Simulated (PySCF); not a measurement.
A species of formula C5H7F has this rotational fingerprint, computed with PBE0-D3(BJ)/def2-SVP geometry optimisation, gas phase (PySCF):

* Rotational constants: A = 7814, B = 1876, C = 1645 MHz
* Dipole components: |μa| = 0.94 D, |μb| = 1.54 D, |μc| = 0.28 D
* Inertial defect: -26.87 u·Å²
* κ: -0.93

Problem. Which candidate fits, each taken in the one conformer that was computed?
A. `[CH2:1]=[CH:2][CH2:3]/[CH:4]=[CH:5]\[F:6]` with C1–C2–C3–C4 120°, C2–C3–C4–C5 117°
B. `[CH2:1]=[C:2]=[CH:3][C@@H:4]([CH3:5])[F:6]` with C2–C3–C4–C5 120°
C. `[CH2:1]=[CH:2]/[C:3]([F:4])=[CH:5]/[CH3:6]` with C1–C2–C3–F4 0°
D. `F[C@@H]1C[C@@H]2C[C@@H]21`
E. `[F:1][C@H:2]1[CH:3]=[CH:4][CH2:5][CH2:6]1` with F1–C2–C3–C4 134°, C3–C4–C5–C6 -12°, C4–C5–C6–C2 19°, F1–C2–C6–C5 -141°

Solution. B. It is C=C=C[C@@H](C)F, a near-prolate asymmetric top, point group C1. The candidates at the same level (rigid rotor, commonest isotopes):

| SMILES | A (MHz) | B (MHz) | C (MHz) | μa (D) | μb (D) | μc (D) | Δ (u·Å²) | point group | rotor |
| --- | --- | --- | --- | --- | --- | --- | --- | --- | --- |
| C=C=C[C@@H](C)F | 7814 | 1876 | 1645 | 0.94 | 1.54 | 0.28 | -26.87 | C1 | near-prolate asymmetric top |
| C=CC/C=C\F | 11826 | 1557 | 1483 | 0.28 | 1.05 | 0.13 | -26.66 | C1 | near-prolate asymmetric top |
| C=C/C(F)=C/C | 9444 | 2162 | 1778 | 0.34 | 1.23 | 0.01 | -3.15 | near Cs | near-prolate asymmetric top |
| F[C@H]1C=CCC1 | 6981 | 3258 | 2417 | 1.86 | 0.17 | 0.73 | -18.46 | C1 | asymmetric top |
| F[C@@H]1C[C@@H]2C[C@@H]21 | 6592 | 3544 | 2950 | 1.50 | 0.72 | 0.89 | -47.93 | C1 | asymmetric top |

`F[C@H]1C=CCC1` has B 74 % too high; `C=CC/C=C\F` has A 51 % too high; `F[C@@H]1C[C@@H]2C[C@@H]21` has B 89 % too high; `C=C/C(F)=C/C` has A 21 % too high. No structure here is proved a minimum.

Run times: 5 timed runs behind this (PBE0-D3(BJ)/def2-SVP geometry optimisation; inputs of 13 atoms) needed 27 to 51 s of wall time each (median 35 s), on one thread of Arm Neoverse V2. The hosts were shared, so the times are rough.
